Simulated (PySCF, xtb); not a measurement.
Bonds broken one at a time in the series acetyl-X. Isolated molecules, 0 K electronic values unless said otherwise. One relaxed conformer stands for each flexible species; it need not be the lowest. Strings in code marks are SMILES.

Quantity: homolytic bond dissociation enthalpy at 298 K (no spin–orbit term), in kcal/mol. Thermal and zero-point terms are GFN2-xTB rigid-rotor harmonic values (xtb).

Level 1: PBE/6-31G* // PBE-D3(BJ)/def2-TZVP (PySCF)
Level 2: SVWN5/6-31G* // PBE-D3(BJ)/def2-TZVP (PySCF)
Level 3: HF/3-21G // PBE-D3(BJ)/def2-TZVP (PySCF)
Level 4: HF/STO-3G // PBE-D3(BJ)/def2-TZVP (PySCF)

```json
[
 {"species": "C–C bond of `CC(=O)O` (O–C–O–H torsion 0°), giving `O=[C]O` (O–C–O–H torsion 0°) and `[CH3]`", "level 1": "95.9", "level 2": "114.2", "level 3": "72.9", "level 4": "83.9"},
 {"species": "C–C bond of `CC(N)=O`, giving `N[C]=O` and `[CH3]`", "level 1": "87.7", "level 2": "105.5", "level 3": "?", "level 4": "75.9"},
 {"species": "C–C bond of `C[C](=O)[GeH3]`, giving `O=[C][GeH3]` and `[CH3]`", "level 1": "?", "level 2": "?", "level 3": "54.0", "level 4": "69.9"}
]
```

**Question.** Some entries are withheld; supply them.

**Answer.** 
- C–C bond of `CC(N)=O`, giving `N[C]=O` and `[CH3]`, level 3: 63.7
- C–C bond of `C[C](=O)[GeH3]`, giving `O=[C][GeH3]` and `[CH3]`, level 1: 77.5
- C–C bond of `C[C](=O)[GeH3]`, giving `O=[C][GeH3]` and `[CH3]`, level 2: 96.1
